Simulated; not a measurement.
Born–Oppenheimer molecular dynamics of CH4AlF (7 atoms, charge 0, multiplicity 1). It starts from a rough guess of a transition structure, not a stationary point.

The calculation used UKS PBE/6-31G.

```
ensemble                      : NVE (velocity Verlet)
time step                     : 0.5 fs
steps asked                   : 150
starting velocities drawn for : 300 K
seed                          : 110307
```

Frames 2.5 fs apart, positions in Å.

Velocities at 15 fs (Å/ps):

```
Al 3.04 1.16 0.64
F -4.33 -1.90 -0.48
H 43.59 -4.35 -16.15
C -6.26 1.19 3.32
H 12.44 -12.08 -6.09
H 9.77 -14.83 -25.46
H 9.10 21.84 0.09
```

```xyz
7
Properties=species:S:1:pos:R:3 time_fs=15 energy_less_start_eV=-0.087 T=435
Al -0.397 -0.631 -0.241
F -1.470 -2.337 -1.063
H -0.131 -1.988 -1.226
C 0.407 1.067 0.568
H 1.069 0.819 1.408
H 1.003 1.258 -0.309
H -0.264 1.904 0.744
7
Properties=species:S:1:pos:R:3 time_fs=17.5 energy_less_start_eV=-0.128 T=499
Al -0.389 -0.629 -0.240
F -1.482 -2.341 -1.063
H -0.007 -1.991 -1.266
C 0.390 1.068 0.576
H 1.094 0.792 1.396
H 1.035 1.230 -0.376
H -0.239 1.965 0.753
7
Properties=species:S:1:pos:R:3 time_fs=20 energy_less_start_eV=-0.211 T=628
Al -0.380 -0.632 -0.242
F -1.494 -2.339 -1.060
H 0.145 -1.956 -1.288
C 0.373 1.069 0.577
H 1.092 0.778 1.379
H 1.037 1.212 -0.387
H -0.197 2.010 0.775
7
Properties=species:S:1:pos:R:3 time_fs=22.5 energy_less_start_eV=-0.549 T=1149
Al -0.371 -0.641 -0.248
F -1.507 -2.332 -1.053
H 0.327 -1.859 -1.276
C 0.358 1.069 0.571
H 1.064 0.775 1.361
H 0.996 1.206 -0.325
H -0.139 2.021 0.800
7
Properties=species:S:1:pos:R:3 time_fs=25 energy_less_start_eV=-0.937 T=1752
Al -0.363 -0.657 -0.257
F -1.518 -2.318 -1.041
H 0.544 -1.691 -1.224
C 0.343 1.067 0.563
H 1.028 0.768 1.363
H 0.968 1.225 -0.272
H -0.100 2.016 0.830
7
Properties=species:S:1:pos:R:3 time_fs=27.5 energy_less_start_eV=-1.501 T=2621
Al -0.356 -0.679 -0.271
F -1.529 -2.295 -1.024
H 0.793 -1.468 -1.141
C 0.325 1.060 0.556
H 0.991 0.746 1.388
H 1.001 1.277 -0.301
H -0.109 2.018 0.866
7
Properties=species:S:1:pos:R:3 time_fs=30 energy_less_start_eV=-1.801 T=3086
Al -0.352 -0.708 -0.288
F -1.536 -2.263 -1.002
H 1.056 -1.215 -1.034
C 0.308 1.050 0.550
H 0.949 0.713 1.411
H 1.039 1.332 -0.330
H -0.162 2.005 0.897
7
Properties=species:S:1:pos:R:3 time_fs=32.5 energy_less_start_eV=-1.959 T=3329
Al -0.347 -0.741 -0.309
F -1.539 -2.221 -0.975
H 1.297 -0.958 -0.910
C 0.295 1.043 0.540
H 0.898 0.677 1.407
H 1.019 1.361 -0.289
H -0.238 1.951 0.908
7
Properties=species:S:1:pos:R:3 time_fs=35 energy_less_start_eV=-1.850 T=3162
Al -0.341 -0.778 -0.335
F -1.536 -2.171 -0.943
H 1.469 -0.732 -0.775
C 0.280 1.038 0.531
H 0.846 0.636 1.385
H 0.962 1.365 -0.209
H -0.331 1.867 0.903
7
Properties=species:S:1:pos:R:3 time_fs=37.5 energy_less_start_eV=-1.729 T=2976
Al -0.333 -0.816 -0.362
F -1.529 -2.113 -0.908
H 1.553 -0.574 -0.647
C 0.255 1.028 0.527
H 0.807 0.588 1.368
H 0.949 1.385 -0.194
H -0.442 1.785 0.895
7
Properties=species:S:1:pos:R:3 time_fs=40 energy_less_start_eV=-1.699 T=2929
Al -0.319 -0.853 -0.392
F -1.517 -2.050 -0.870
H 1.555 -0.514 -0.544
C 0.217 1.014 0.528
H 0.778 0.536 1.363
H 0.969 1.423 -0.236
H -0.558 1.719 0.891
7
Properties=species:S:1:pos:R:3 time_fs=42.5 energy_less_start_eV=-1.809 T=3100
Al -0.300 -0.886 -0.420
F -1.504 -1.985 -0.831
H 1.491 -0.568 -0.481
C 0.172 0.996 0.528
H 0.748 0.501 1.354
H 0.928 1.438 -0.240
H -0.647 1.662 0.886
```

Of the whole run (75 fs, mean temperature of the second half 3803 K): The conserved energy stayed within 0.56 meV per atom of its start (net change -0.035 meV per atom), so the integration is sound. The kinetic energy rose, since the run started high on the potential surface and went downhill. A run of 0.075 ps of so small a system gives no equilibrium averages. The orbitals were unrestricted but ended closed-shell. Limits of this set-up: no polarisation functions.

Run time: 4.2 min on 1 thread of Arm Neoverse V1, with other jobs on the host, peak memory 0.1 GiB.
